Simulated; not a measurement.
The input, for the program:

```yaml
crystal:
  periodic: [false, false, false]
  atoms:
    - {symbol: Cu, position_ang: [0.000000, 0.015158, 0.388300]}
    - {symbol: O, position_ang: [0.000000, -0.102005, -1.414914]}
    - {symbol: H, position_ang: [0.000000, 0.663520, -2.021070]}
basis:
  gaussian: {orbitals: def2-SVP}
total_charge: 1
magnetization: {spin_polarized: true, initial_magnetization: 3}
correlation: {method: ccsdt_q, electrons: outside_noble_gas}
```

```sh
$ dft run in.yaml --threads 1 --pin off --events-out ev --progress --plain --max-ram 2393MiB
```

Log:

```
897 factors; integrals over basis functions are off by at most 1.5e-7 eV
mean field evaluation 1: about -46615.4811 eV, gradient 6.1e1 eV
mean field evaluation 2: about -46615.6086 eV, gradient 6.0e1 eV
mean field evaluation 4: about -46628.3973 eV, gradient 7.7e0 eV
mean field evaluation 8: about -46628.5980 eV, gradient 5.1e0 eV
mean field evaluation 16: about -46633.5588 eV, gradient 2.7e-1 eV
mean field evaluation 32: about -46626.5847 eV, gradient 7.5e0 eV
mean field evaluation 64: about -46629.0751 eV, gradient 2.9e-2 eV
mean field evaluation 96: about -46632.6662 eV, gradient 9.6e-1 eV
mean field evaluation 128: about -46632.9997 eV, gradient 2.2e-2 eV
mean field evaluation 160: about -46633.4901 eV, gradient 2.9e0 eV
...
mean field -46633.56019620 eV, -1713.7517278479 hartree, gradient 2.8e-6 eV, S^2 3.757509; 28 other end points of the search recorded, 0 dependent functions left out
determinant -46633.56019620 eV, -1713.7517278479 hartree, with singles and doubles -46643.08707997 eV, -1714.1018343689 hartree
determinant -46633.13534882 eV, -1713.7361149947 hartree, with singles and doubles -46642.60536906 eV, -1714.0841318197 hartree
determinant -46632.99977284 eV, -1713.7311326693 hartree, with singles and doubles -46642.45219170 eV, -1714.0785026553 hartree
determinant -46632.99865242 eV, -1713.7310914945 hartree, with singles and doubles -46642.45261450 eV, -1714.0785181929 hartree
determinant -46632.96857065 eV, -1713.7299860100 hartree, with singles and doubles -46642.36367846 eV, -1714.0752498538 hartree
determinant -46632.91544159 eV, -1713.7280335532 hartree, with singles and doubles -46642.35255703 eV, -1714.0748411488 hartree
determinant -46632.74249632 eV, -1713.7216779317 hartree, with singles and doubles -46642.25496055 eV, -1714.0712545443 hartree
determinant -46632.55943214 eV, -1713.7149504472 hartree, with singles and doubles -46641.98560302 eV, -1714.0613558376 hartree
determinant -46632.54277211 eV, -1713.7143382022 hartree, with singles and doubles -46641.98143165 eV, -1714.0612025428 hartree
determinant -46629.07532191 eV, -1713.5869117579 hartree, with singles and doubles -46642.28677393 eV, -1714.0724236645 hartree
determinant -46633.56019620 eV, -1713.7517278479 hartree, with singles and doubles -46643.10449367 eV, -1714.1024743106 hartree
determinant -46633.13534882 eV, -1713.7361149947 hartree, with singles and doubles -46642.60784077 eV, -1714.0842226533 hartree
10 core orbitals not correlated: weight in the atoms' cores, before any rotation towards them, 1.000 or more for the frozen orbitals, at most 0.000 for the correlated occupied ones
reference -46633.56019620 eV, -1713.7517278479 hartree; 10, 7 occupied and 30, 33 virtual orbitals, 897 factors
second order -9.26871951 eV of doubles, -0.00000000 eV of singles
...
cycle  49  -9.83608372 eV  change   -7.1e-6 eV  update   5.8e-6
cycle  50  -9.83609199 eV  change   -8.3e-6 eV  update   5.2e-6
cycle  51  -9.83610353 eV  change   -1.2e-5 eV  update   4.5e-6
cycle  52  -9.83611234 eV  change   -8.8e-6 eV  update   3.7e-6
cycle  53  -9.83612291 eV  change   -1.1e-5 eV  update   3.1e-6
cycle  54  -9.83612906 eV  change   -6.1e-6 eV  update   2.4e-6
cycle  55  -9.83613117 eV  change   -2.1e-6 eV  update   2.0e-6
cycle  56  -9.83613348 eV  change   -2.3e-6 eV  update   1.7e-6
cycle  57  -9.83613427 eV  change   -7.9e-7 eV  update   1.4e-6
cycle  58  -9.83613415 eV  change    1.2e-7 eV  update   1.2e-6
perturbative correction 0.00386823 eV, 0.0001421550 hartree
Total energy: -46643.39246212 eV, -1714.1130569558 hartree
```

Ran on 1 thread of Arm Neoverse V1, shared host: 3 min wall, 0.83 GiB peak host memory.
